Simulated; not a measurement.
Debugging a ranking of conformers of C4H5NO, SMILES NCc1cc1=O (the DFT code, driven from Python).

The script, `conformers.py`:
```python
'''Rank force-field conformers of C4H5NO by single points.'''

import dft as az
from rdkit import Chem
from rdkit.Chem import AllChem

rd = Chem.AddHs(Chem.MolFromSmiles('NCc1cc1=O'))
ids = list(AllChem.EmbedMultipleConfs(rd, numConfs=20, randomSeed=253, pruneRmsThresh=0.4))
field = [energy for _, energy in AllChem.MMFFOptimizeMoleculeConfs(rd)]
distinct = {round(e, 2): i for i, e in zip(ids, field)}
chosen = sorted(distinct.items())[:5]
found = []
for force_field, index in chosen:
    molecule = az.Crystal.molecule()
    for atom, xyz in zip(rd.GetAtoms(), rd.GetConformer(index).GetPositions()):
        molecule = molecule.atom(atom.GetSymbol(), xyz.round(5).tolist())
    base = (
        molecule.calculation()
        .basis(gaussian='6-31G*')
        .correlation('MP2')
    )
    found.append(base.run().report()['free_energy_ev'])
print('conformer   MMFF (kcal/mol)   this level (kJ/mol)')
for (force_field, index), e in zip(chosen, found):
    print(f'{index:9d} {force_field - chosen[0][0]:17.2f} {96.485332 * (e - min(found)):17.3f}')
```

```console
$ python conformers.py
Traceback (most recent call last):
  File "conformers.py", line 22, in <module>
    found.append(base.run().report()['free_energy_ev'])
                 ~~~~~~~~~~~~~~~~~^^
TypeError: 'dict' object is not callable
```

Find the fault and give the corrected script.

The fault: report is a dict, not a method. The change:

```diff
--- before
+++ after
@@ -21,3 +21,3 @@
     )
-    found.append(base.run().report()['free_energy_ev'])
+    found.append(base.run().report['free_energy_ev'])
 print('conformer   MMFF (kcal/mol)   this level (kJ/mol)')
```

With that change:

```console
$ python conformers.py
conformer   MMFF (kcal/mol)   this level (kJ/mol)
        2              0.00             2.325
        1              1.73             0.000
```

The conformers keep their force-field geometries. Wall time of the script: 3.3 s on 1 thread of Arm Neoverse V2 (shared host), peak memory 0.29 GiB.
